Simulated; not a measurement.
A nudged elastic band was laid between two geometries of BCl₂H (4 atoms, charge 0, multiplicity 1).

These are results of RKS B3LYP-D4/def2-SVP, not measurements.

```
movable images  : 9
climbing image  : yes
spring          : 5.0 eV/Å²
optimiser       : quadratic models (default)
start path      : through a guess of the saddle point
force threshold : 0.05 eV/Å
iteration limit : 60
end points      : relaxed
```

First end point:

```xyz
4
Properties=species:S:1:pos:R:3
B 0.339 0.000 0.052
Cl 0.666 0.000 1.768
H 1.252 0.000 -0.723
Cl -1.302 0.000 -0.546
```

Last end point:

```xyz
4
Properties=species:S:1:pos:R:3
B -0.164 0.000 -0.841
Cl 1.686 0.000 1.851
H 1.291 0.000 0.590
Cl -1.856 0.000 -1.048
```

Q: What changes between the two ends?

A: Bonds broken: B1–Cl2, B1–H3. Bonds formed: Cl2–H3. BCl2H becomes BCl + ClH.

Q: What energy profile does the band end with?

A: The run converged. The highest image is number 6 of 0 to 10, 3.84 eV above the first end and 0.11 eV above the last; the last end lies 3.73 eV above the first. A vibrational analysis at the climbing image gives one clearly imaginary mode, 671i cm⁻¹: a first-order saddle point. The orbitals stay closed-shell, which can raise the energy where a bond breaks towards radicals; this wasn't checked here.

| image | path coordinate (Å) | energy (eV) | B1–Cl2 (Å) | B1–H3 (Å) | Cl2–H3 (Å) |
| --- | --- | --- | --- | --- | --- |
| 0 | 0.00 | 0.00 | 1.75 | 1.20 | 2.56 |
| 1 | 0.24 | 0.22 | 1.77 | 1.18 | 2.34 |
| 2 | 0.48 | 0.97 | 1.90 | 1.16 | 2.15 |
| 3 | 0.71 | 2.15 | 2.11 | 1.16 | 2.01 |
| 4 | 0.95 | 3.17 | 2.33 | 1.18 | 1.89 |
| 5 | 1.19 | 3.70 | 2.51 | 1.25 | 1.73 |
| 6 | 1.43 | 3.84 | 2.66 | 1.40 | 1.55 |
| 7 | 1.66 | 3.79 | 2.84 | 1.64 | 1.39 |
| 8 | 1.90 | 3.75 | 3.05 | 1.87 | 1.34 |
| 9 | 2.13 | 3.73 | 3.18 | 2.00 | 1.32 |
| 10 | 2.37 | 3.73 | 3.27 | 2.04 | 1.32 |

Q: What is the geometry of the highest image?

A: 
```xyz
4
Properties=species:S:1:pos:R:3
B 0.110 0.000 -0.690
Cl 1.226 0.000 1.729
H 1.198 0.000 0.184
Cl -1.578 0.000 -0.672
```

Q: What are the harmonic wavenumbers there?

A: 671i, 121, 606, 665, 911, 1385 cm⁻¹.

The band took 11 iterations and of the order of 100 core-seconds.

The run took 100 s on 1 thread of AMD EPYC 7B13 (Zen 3) (shared host), peak memory 0.12 GiB.
